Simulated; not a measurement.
Input for the program: R-r2SCAN/def2-TZVPP on C4H6 (SMILES C=CC=C), 2S+1 = 1, a spin state set in the input, which need not be the lowest.

Input:
```yaml
crystal:
  periodic: [false, false, false]
  atoms:
    - {symbol: C, position_ang: [1.31117773, 1.12239499, 0.64543651]}
    - {symbol: C, position_ang: [0.50942740, 0.06452556, 0.51300781]}
    - {symbol: C, position_ang: [-0.50942740, -0.06452556, -0.51300781]}
    - {symbol: C, position_ang: [-1.31117773, -1.12239499, -0.64543651]}
    - {symbol: H, position_ang: [1.24251957, 1.96927258, -0.02755741]}
    - {symbol: H, position_ang: [2.05765087, 1.17571994, 1.42625252]}
    - {symbol: H, position_ang: [0.60442528, -0.76799251, 1.20474649]}
    - {symbol: H, position_ang: [-0.60442528, 0.76799251, -1.20474649]}
    - {symbol: H, position_ang: [-2.05765087, -1.17571994, -1.42625252]}
    - {symbol: H, position_ang: [-1.24251957, -1.96927258, 0.02755741]}
basis:
  gaussian:
    orbitals: def2-TZVPP
hamiltonian:
  xc: {name: r2SCAN}
```

Program output:

```
WARN dft: RAYON_NUM_THREADS=2 ignored (pool sized by the plan → 2); use --threads N
Functional definition: r2SCAN
integrals: 0.09 GiB planned
1074 factors; their error is unknown
mean field: 0.86 GiB planned
mean field evaluation 1: about -4233.4623 eV, gradient 6.4e1 eV
mean field evaluation 2: about -4228.4736 eV, gradient 7.6e1 eV
mean field evaluation 4: about -4243.4471 eV, gradient 7.8e0 eV
mean field evaluation 8: about -4243.6011 eV, gradient 3.1e-2 eV
mean field evaluation 16: about -4243.5717 eV, gradient 2.9e-5 eV
mean field -4243.57166343 eV, -155.9483822349 hartree, gradient 2.0e-5 eV, S^2 0.000000; 0 other end points of the search recorded, 0 dependent functions left out
reference -4243.57167461 eV, -155.9483826458 hartree; 15, 15 occupied and 193, 193 virtual orbitals, 1074 factors
Total energy: -4243.57167461 eV, -155.9483826458 hartree
```

The calculation finished and met its thresholds.

Cost: roughly 3 core-seconds.
